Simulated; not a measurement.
## CaF2: from a trial structure to a relaxed crystal

These are results of an electronic-structure code, DFT PBE, scalar-relativistic, plane waves, PAW, not measurements. Cutoff 420 eV, Γ-centred k mesh, Gaussian smearing, no spin polarisation in the final step.

CaF2 was placed on the CaC2 structure type (I4/mmm, No. 139), with F in place of C, at a guessed volume.

```xyz
3
Lattice="-1.8730 1.8730 3.0718 1.8730 -1.8730 3.0718 1.8730 1.8730 -3.0718" Properties=species:S:1:pos:R:3 pbc="T T T"
Ca    0.0000    0.0000    0.0000
F     0.0000    0.0000    3.6432
F     0.0000    0.0000    2.5005
```

Cell and atoms relax at zero pressure; the relaxation can't lower the symmetry of the start. After a coarse first stage the cell is made exact in the group found at 0.06 Å.

Energies over the elements count from the elements' standard structures at the same level (F₂ as a molecule), with no empirical corrections.

(1) What does it relax into?

(2) What are its volume, energy, density and gap?

Results:

(1) It keeps I4/mmm (No. 139). Conventional cell: a = 3.244 Å, c = 7.070 Å. Ca has 2 F at 2.40 Å and 8 F at 2.56 Å; F is coordinated by 1 F at 2.28 Å, 1 Ca at 2.40 Å, 4 Ca at 2.56 Å and 4 F at 2.62 Å.

```xyz
3
Lattice="-1.6219 1.6219 3.5349 1.6219 -1.6219 3.5349 1.6219 1.6219 -3.5349" Properties=species:S:1:pos:R:3 pbc="T T T"
Ca    0.0000    0.0000    0.0000
F     0.0000    0.0000    4.6729
F     0.0000    0.0000    2.3969
```

(2) The volume per atom is 12.40 Å³ and the density is 3.49 g/cm³. The energy over the elements is -3.522 eV/atom and the gap on the 10×10×10 mesh is 5.05 eV.

The final run used a 10×10×10 mesh on its 3-atom cell and 0.02 eV smearing. A structure relaxed within its symmetry needn't be a true minimum. The steps took of the order of 40 core-seconds in all.

Cost: 3 runs of about 0.59 core-minutes in all, on Intel Xeon Platinum 8375C (Ice Lake) (shared hosts).